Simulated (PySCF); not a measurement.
# Complexes of water

Gas-phase complexes of water, each in one structure from a short search with a few starts, optimised by PBE0-D3(BJ)/def2-SVPD or PBE0-D3(BJ)/def2-TZVPD; other ways of binding may lie lower. Energies in kcal/mol, CCSD(T) at its estimated basis limit, counterpoise-corrected (PySCF): interaction is complex less parts frozen as they stand in it. Contacts are written partner···water; electrostatic, Pauli and orbital are terms of the uncorrected MP2 energy, whose rest is dispersion or correlation. The CCSD(T) estimate is Hartree-Fock/aug-cc-pVQZ, plus the MP2 correlation part extrapolated as X⁻³ from aug-cc-pVTZ and aug-cc-pVQZ, plus CCSD(T) less MP2 in aug-cc-pVDZ; noble-gas cores are frozen. It isn't the exact limit.

2 other partners are left out, for which the search missed the form known or expected to bind best.

Frequency runs check only 3 of the 6 structures; an imaginary mode is left, so that the point isn't a minimum, in the complex with phosphorus trifluoride (20i cm⁻¹), the complex with acetylene (35i cm⁻¹). 1 further partner within 0.25 kcal/mol of a listed one is not ranked.

Order these partners of water by interaction energy, strongest first: acetonitrile, phosphorus trifluoride, acetylene, formaldehyde, ammonia, fluorosilane.

ammonia (-6.5), formaldehyde (-5.3), acetonitrile (-4.9), fluorosilane (-4.2), phosphorus trifluoride (-3.7), acetylene (-2.8).
| partner | contact | distance (Å) | interaction | electrostatic | Pauli | orbital |
| --- | --- | --- | --- | --- | --- | --- |
| ammonia | N···H | 1.93 | -6.5 | -12.4 | 12.5 | -4.5 |
| formaldehyde | O···H | 1.96 | -5.3 | -8.6 | 7.4 | -2.5 |
| acetonitrile | N···H | 2.39 | -4.9 | -6.4 | 4.8 | -1.4 |
| fluorosilane | Si···O | 2.71 | -4.2 | -9.3 | 10.9 | -3.1 |
| phosphorus trifluoride | P···O | 2.78 | -3.7 | -9.1 | 9.8 | -2.8 |
| acetylene | H···O | 2.18 | -2.8 | -4.6 | 3.5 | -1.1 |

Timing: 10 timed runs behind this (inputs of 7 to 9 atoms) took 89 s to 12 min of wall time each (median 4.1 min), on one thread of various AMD EPYC, Arm Neoverse and Intel Xeon processors. The hosts were shared, so the times are rough.
